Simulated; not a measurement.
System: hcp Tl. Method: r²SCAN (PAW).

Run with plane-wave cutoff 600 eV, 24×24×12 k mesh (along the axes of the cell as run), Fermi–Dirac smearing of the program's default width, scalar-relativistic PAW data made under PBE.

Computed at the level's own relaxed cell.

Hill averages of the elastic tensor: K = 31.4 GPa, G = 4.1 GPa. Volume 30.135 Å³/atom, mean atomic mass 204.383 u.

**Question.** Work out the density, the sound velocities of a polycrystal and the elastic Debye temperature, and Pugh's ratio at this level.

**Answer.** ρ = 1.66054 × 204.383/30.135 = 11.262 g/cm³. v_l = √[(K + 4G/3)/ρ] = 1.809 km/s and v_t = √(G/ρ) = 0.603 km/s. The mean follows from 3/v_m³ = 1/v_l³ + 2/v_t³: v_m = 0.686 km/s. Θ_D = (ħ/k_B) v_m (6π²/V)^(1/3) = 76.38 K Å s/km × 0.686 × 1.2525 Å⁻¹ = 66 K, counting all atoms of the cell. K/G = 7.66, to be set beside Pugh's rough bound of 1.75 between brittle and ductile metals.

The program is a code for electronic structure.
